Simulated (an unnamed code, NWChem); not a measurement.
# The same job for the unnamed code

This NWChem 7.3.0 job computes doublet [C2HF3]+:

c2hf3.nw:
```
start c2hf3
memory total 2200 mb
charge 1

geometry noautosym nocenter noautoz
 F     -0.886000    -0.775600     1.311900
 C     -0.353300     0.181600     0.553600
 C      0.342700    -0.121300    -0.526600
 F      0.577800    -1.334100    -0.955300
 F      0.885500     0.787000    -1.303100
 H     -0.524600     1.198400     0.873400
end

basis spherical bse
 * library def2-SVPD
end

scf
 doublet
 uhf
 thresh 1e-08
 maxiter 80
end

mp2
 freeze core 5
 tight
end

task mp2 energy
```

```bash
$ nwchem c2hf3.nw > c2hf3.out
```

Geometry: relaxed at PBE0-D4/def2-TZVP. That shape belongs to the parent species and isn't relaxed for this state.

It gives a total energy of -374.752205 Eh.

Q: How is this level of theory, on these atoms, set up in the unnamed code as an input file of the program's own?

A: For example:

in.yaml:
```yaml
crystal:
  periodic: [false, false, false]
  atoms:
    - {symbol: F, position_ang: [-0.886000, -0.775600, 1.311900]}
    - {symbol: C, position_ang: [-0.353300, 0.181600, 0.553600]}
    - {symbol: C, position_ang: [0.342700, -0.121300, -0.526600]}
    - {symbol: F, position_ang: [0.577800, -1.334100, -0.955300]}
    - {symbol: F, position_ang: [0.885500, 0.787000, -1.303100]}
    - {symbol: H, position_ang: [-0.524600, 1.198400, 0.873400]}
basis:
  gaussian:
    orbitals: def2-SVPD
correlation:
  method: mp2
  frozen_orbitals: {C: 1, F: 1, H: 0}
accuracy: high
magnetization:
  spin_polarized: true
  initial_magnetization: 1
total_charge: 1
```

```bash
$ dft run in.yaml --threads 1 --pin off --max-ram 3480MiB --events-out events.jsonl --progress --plain --runs-dir runs
```

Its energy is -374.752205 Eh, 0.000 mEh from the first.

Wall times with 6 atoms in the input: unnamed code, 8.4 s on one thread of Arm Neoverse V1. The hosts were shared, and the unnamed code was a development build.
